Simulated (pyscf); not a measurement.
## Four-centre exchange: H₂N–SiH₂–OH (SMILES N[SiH2]O) + GaH₃ (SMILES [GaH3]) -> HO–SiH₂–NH–GaH₂ (SMILES O[SiH2][NH][GaH2]) + H₂ (SMILES [H][H])

Gas phase, singlet surface, charge 0. Bonds broken: N1–H3, Ga2–H10. Bonds formed: N1–Ga2, H3–H10. Structures and frequencies: ωB97X-D3(BJ)/def2-SVP in PySCF.

Transition state (Å):

```xyz
12

N     -1.4489     0.1182     0.4792
Ga    -0.2143    -1.2365     1.2630
H     -1.8572    -1.2369     0.4413
H     -1.9512     0.6890     1.1583
H      0.9587    -1.5487     0.2802
H     -0.2452    -1.3146     2.8157
O      0.6290     1.5369    -0.8305
Si    -0.9206     0.9327    -0.9714
H      1.3469     0.9080    -0.9571
H     -1.6625    -2.2007     0.6411
H     -0.9634    -0.0710    -2.0735
H     -1.8000     2.0980    -1.2389
```

One imaginary mode, 1433i cm⁻¹; descent along it reached the two sides named, in the forms told below.

```tsv
bond	change	reactant side (Å)	saddle	product side
N1–H3	breaks	1.022	1.416	3.0
Ga2–H10	breaks	1.576	1.848	2.8
N1–Ga2	forms	2.150	1.993	1.839
H3–H10	forms	2.8	1.003	0.761
```

Electronic energies relative to the separated reactants (kcal/mol):

| level | barrier | reaction energy | reverse barrier |
|---|---|---|---|
| ωB97X-D3(BJ)/def2-TZVP | 11.9 | -10.7 | 22.7 |
| PBE/def2-TZVP | 10.6 | -5.4 | 16.0 |
| r²SCAN/def2-TZVP | 9.4 | -8.9 | 18.2 |
| B3LYP-D3(BJ)/def2-TZVP | 13.6 | -6.1 | 19.7 |
| PBE0-D3(BJ)/def2-TZVP | 10.8 | -6.7 | 17.5 |
| M06-2X/def2-TZVP | 10.8 | -12.8 | 23.5 |
| ωB97M-D3(BJ)/def2-TZVP | 15.4 | -5.7 | 21.0 |
| HF/def2-TZVP | 31.0 | -1.0 | 32.0 |

With ωB97M-D3(BJ)/def2-TZVP energies and thermal terms (ideal gas, 1 atm, RRHO with modes under 100 cm⁻¹ raised to 100, one conformer, R ln 2 for chiral ones without a mode under 150 cm⁻¹), in kcal/mol:

| T (K) | ΔH‡ | ΔG‡ | ΔH | ΔG |
|---|---|---|---|---|
| 298 | 14.2 | 25.4 | -7.8 | -4.3 |
| 600 | 14.2 | 36.9 | -6.7 | -1.2 |
| 900 | 14.9 | 48.0 | -5.8 | +1.3 |
| 1200 | 15.7 | 59.0 | -5.2 | +3.6 |

On the reactant side the descent ends in an adduct with a Ga–N contact, 24.8 kcal/mol under the separated species and 36.7 kcal/mol under the saddle at ωB97X-D3(BJ)/def2-TZVP. What is counted as formed (Ga–N) is already present as a longer contact in the reactant adduct; forming that adduct is a step of its own. At the saddle there is also a short Ga–H contact that neither side keeps. The separated HO–SiH₂–NH–GaH₂, on which the reaction energies rest, is closed into a four-membered ring by a dative Ga–O contact; Ga and Si come close across the ring without a bond of their own. The descent itself ends in another form of this molecule, with a shorter Ga–N bond than in the ring. This is the saddle that the search found; another between the same sides may lie lower. Elements up to Kr have no core potential and no relativistic terms here.
